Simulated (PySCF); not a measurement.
## C–H bond dissociation enthalpy (kJ/mol), weakest such bond computed

Level of theory: PBE0-D3(BJ)/def2-TZVP single points in PySCF, grid level 2; every species was optimised with PBE0-D3(BJ)/def2-SVP. Enthalpies at 298.15 K use unscaled PBE0-D3(BJ)/def2-SVP harmonic frequencies.

```jsonl
{"molecule": "N#CCC=O (C3H3NO)", "value": "347", "site or products": "N#C[CH]C=O + H•"}
{"molecule": "C=O (CH2O)", "value": "355", "site or products": "[CH]=O + H•"}
{"molecule": "methylenimine, C=N (CH3N)", "value": "402", "site or products": "[CH]=N + H•"}
{"molecule": "O=c1cc1Cl (C3HClO)", "value": "404", "site or products": "O=c1[c]c1Cl + H•"}
{"molecule": "c1cscn1 (C3H3NS)", "value": "456", "site or products": "[c]1nccs1 + H•"}
```

Gas phase, one low conformer a species, no spin-orbit coupling; the best conformer of a species may have been missed, which can turn small differences round.

Run times: 5 timed runs behind this (inputs of 4 to 8 atoms) needed 12 s to 13 min of wall time each (median 4.8 min), on one thread of various Arm Neoverse and Intel Xeon processors. The hosts were shared with other jobs, which can slow a run.
